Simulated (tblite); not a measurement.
Compound: C4H4NO (doublet state).
SMILES: `CC1=CON=[C]1`

Method: GFN2-xTB as coded in tblite; computed harmonic values from a numerical Hessian at the method's own geometry, unscaled. Errors from tens to a few hundred cm⁻¹ against measured bands are possible. Open shells enter through the occupations alone, without spin polarisation, and single modes of such species can be off by tens of per cent.

Harmonic wavenumbers (cm⁻¹): 82.8, 266.5, 307.9, 579.7, 591.3, 654.6, 773.4, 829.2, 924.1, 1001.4, 1006.0, 1038.7, 1084.0, 1199.4, 1306.0, 1401.1, 1464.6, 1466.3, 1474.7, 1599.3, 3016.0, 3027.6, 3049.1, 3163.7.

A = 10284, B = 3429, C = 2613 MHz; mass 82.029 u (most abundant isotopes); point group Cs, symmetry number 1; spin multiplicity 2.

Question: What is the zero-point energy?

Answer: Half the sum of the wavenumbers: 15654 cm⁻¹ = 187.26 kJ/mol.

Question: Give the ideal-gas entropy at 400 K and 1 bar in the rigid-rotor, harmonic-oscillator model (classical rotation).

Answer: Translation 169.93, rotation 111.02, vibration 56.59, spin (R ln 2) 5.76: S = 343.3 J/(mol K).

Question: And Cp and H(400 K) − H(0)?

Answer: Cp = 107.46 J/(mol K), of which vibrations give 74.20 (their classical limit is 24 R = 199.5); H(400 K) − H(0) = 26.29 kJ/mol without the zero-point energy, 12.99 from vibrations.

Question: How do the functions run with temperature in this model?

Answer: 
| T (K) | S (J/(mol K)) | Cp (J/(mol K)) | H − H(0) (kJ/mol) | G − H(0) (kJ/mol) | ln q(vib) |
| --- | --- | --- | --- | --- | --- |
| 100 | 249.4 | 45.8 | 3.88 | -21.06 | 0.40 |
| 200 | 286.1 | 62.9 | 9.26 | -47.95 | 1.13 |
| 300 | 315.7 | 85.2 | 16.64 | -78.06 | 1.96 |
| 500 | 369.4 | 126.6 | 38.03 | -146.68 | 3.91 |
| 800 | 438.2 | 165.2 | 82.39 | -268.17 | 7.06 |
| 1000 | 476.9 | 180.9 | 117.09 | -359.76 | 9.12 |

q(vib) and H(0) count from the zero-point level.

Question: Which modes carry the vibrational entropy at 400 K?

Answer: 82.8 cm⁻¹: 18.42; 266.5 cm⁻¹: 8.98; 307.9 cm⁻¹: 7.88; 579.7 cm⁻¹: 3.56; 591.3 cm⁻¹: 3.45; 654.6 cm⁻¹: 2.88 J/(mol K); the other 18 give 11.42 together.

Question: Blend soft modes into free rotors: weight 1/[1 + (100 cm⁻¹/ν̃)⁴] for the oscillator and the rest for a rotor with moment μB/(μ + B), μ = h/(8π²ν), B = 10⁻⁴⁴ kg m². What vibrational entropy results?

Answer: 53.57 J/(mol K) in place of 56.59, which changes −T·S at 400 K by +1.21 kJ/mol.

Hindered rotation and anharmonicity are outside this model.

Timing: the GFN2-xTB harmonic vibrations run behind this (10 atoms in its input) took 0.13 s on one thread of Arm Neoverse V2, with a peak memory of 0.18 GiB. The host was shared with other jobs.
